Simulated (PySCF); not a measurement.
# TPSS/cc-pVTZ run of [CF3]− (SMILES F[C-](F)F)

Aim: the energy change on altering one bond length of [CF3]− at TPSS/cc-pVTZ, from 2 runs. 

Program for the calculation: PySCF 2.14.0.

## Step 1: The system as given

[CF3]− has 4 atoms, charge -1, and is taken as a singlet. SMILES: `F[C-](F)F`. The shape is that of a PBE0-D4/def2-TZVPD optimisation.

Bond lengths: F1–C2 1.420 Å, C2–F3 1.420 Å, C2–F4 1.420 Å. Angles: F1–C2–F3 100.0°, F1–C2–F4 100.0°, F3–C2–F4 100.0°.

## Step 2: A single-point energy at TPSS/cc-pVTZ

Input file calc.py:

```python
# F[C-](F)F
from pyscf import gto, dft

mol = gto.Mole()
mol.atom = '''
F     -1.222100     0.038800     0.331900
C     -0.066700    -0.100500    -0.481500
F      0.670200    -1.034400     0.293700
F      0.618700     1.096100    -0.144200
'''
mol.max_memory = 1860
mol.spin = 0
mol.basis = 'cc-pvtz'
mol.charge = -1
mol.verbose = 3
mol.build()

mf = dft.RKS(mol, xc='tpss')
mf.conv_tol = 1e-10
mf.grids.level = 5
mf.kernel()
if not mf.converged:
    mf = mf.newton().run(mf.mo_coeff, mf.mo_occ)

e_final = mf.e_tot
print('Final energy', e_final)
```

The run is started by

```bash
$ OMP_NUM_THREADS=1 python calc.py
```

Log:

```text
converged SCF energy = -337.766167625298
Final energy -337.76616762529824
```

Run time: 33 s. Hardware: 1 thread of Intel Xeon at 2.70GHz, shared host; peak memory 0.69 GiB.

## Step 3: The distorted shape

Input file input.py:

```python
from pyscf import gto, dft

mol = gto.Mole()
mol.atom = [
    ('F', (-1.332641, 0.178892, 0.215614)),
    ('C', (-0.177241, 0.039592, -0.597786)),
    ('F', (0.670200, -1.034400, 0.293700)),
    ('F', (0.508159, 1.236192, -0.260486)),
]
mol.basis = 'cc-pvtz'
mol.max_memory = 1860
mol.charge = -1
mol.verbose = 3
mol.spin = 0
mol.build()

calc0 = dft.RKS(mol, xc='tpss')
calc0.conv_tol = 1e-10
calc0.grids.level = 5
calc0.kernel()
if not calc0.converged:
    calc0 = calc0.newton().run(calc0.mo_coeff, calc0.mo_occ)

energy = calc0.e_tot
print('E(%s) = %.9f' % ('TPSS', energy))
```

The run is started by

```bash
$ OMP_NUM_THREADS=1 python input.py
```

Log:

```text
converged SCF energy = -337.762704693831
E(TPSS) = -337.762704694
```

It took 35 s on 1 thread of Intel Xeon at 2.70GHz, shared host; peak memory 0.69 GiB.

## Step 4: Results

Level: TPSS/cc-pVTZ.

| quantity | value |
| --- | --- |
| first shape: total energy | -337.76617 Eh |
| first shape: HOMO energy | 1.95 eV |
| first shape: LUMO energy | 9.31 eV |
| first shape: HOMO–LUMO gap (to an unbound level, set by the basis) | 7.35 eV |
| distorted shape: total energy | -337.76270 Eh |
| distorted shape: HOMO energy | 1.26 eV |
| distorted shape: LUMO energy | 7.24 eV |
| distorted shape: HOMO–LUMO gap (to an unbound level, set by the basis) | 5.98 eV |
| energy change with the C2–F3 bond stretched from 1.420 to 1.633 Å | 0.094 eV |

In words: With the C2–F3 bond stretched from 1.420 to 1.633 Å the energy rises by 0.09 eV (2.2 kcal/mol). The first shape isn't relaxed at this level, so the change isn't measured from a minimum. The HOMO (first shape) lies at positive energy, 1.95 eV, as semi-local functionals often give for anions; only total energies tell whether the electron is bound. The HOMO (distorted shape) lies at positive energy, 1.26 eV, as semi-local functionals often give for anions; only total energies tell whether the electron is bound.
